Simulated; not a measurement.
# What it costs to change the join: fcc Al (1 1 1) on beta Si3N4 (0 0 1)

Periodic stacks without vacuum, fcc Al (1 1 1) on beta Si3N4 (0 0 1); both interfaces of a cell carry the change. As cut, the substrate ends in NSi and NSi planes and the film in Al and Al planes. All cells share the in-plane lattice within 0.1 %; atoms, period and the film's lateral shift were relaxed first with the CHGNet potential, then at PBE, once from one start each, so registries can end apart. The unchanged cell is such a single relaxation too: if a lower arrangement of it exists, the changes cost more than shown.

Plane-wave PAW runs of the program, PBE at 420 eV, without spin–orbit coupling or a Hubbard term. The stacks are run without spin polarisation. The cells are models built for this series, cut from the relaxed bulk crystals, not measured interface structures.

```
cell                                                          atoms gained or lost  period at the end (Å)  total energy (eV)  energy per atom added, swapped in or removed (eV)
------------------------------------------------------------  --------------------  ---------------------  -----------------  -------------------------------------------------
unchanged                                                                        –                  24.69         -49548.926                                                  –
3 H added at each interface                                                   +6 H                  25.36         -49643.329                                              +0.14
3 O added at each interface                                                   +6 O                  26.16         -52963.742                                              -4.17
one N vacancy in the substrate about 2 Å from each interface                  −2 N                  24.69         -48772.483                                                  ?
one N vacancy in the substrate at each interface                              −2 N                  24.22         -48776.562                                              +2.17
```

References, each relaxed at the same level, per atom: H from H2 molecule in a box, -15.872 eV; N from N2 molecule in a box, -384.013 eV; O from O2 molecule in a box, -564.968 eV. O2 is the spin-polarised triplet, which PBE overbinds. Gases are single molecules in a box, without zero-point energy.

Problem. Work out the missing value, for «one N vacancy in the substrate about 2 Å from each interface», and say where it stands among the rows.

Solution. [-48772.483 − (-49548.926) + 2 × (-384.013)] / 2 = +4.21 eV, number 4 of 4 from the lowest. A positive value means that the change costs energy against the references at 0 K, at PBE.
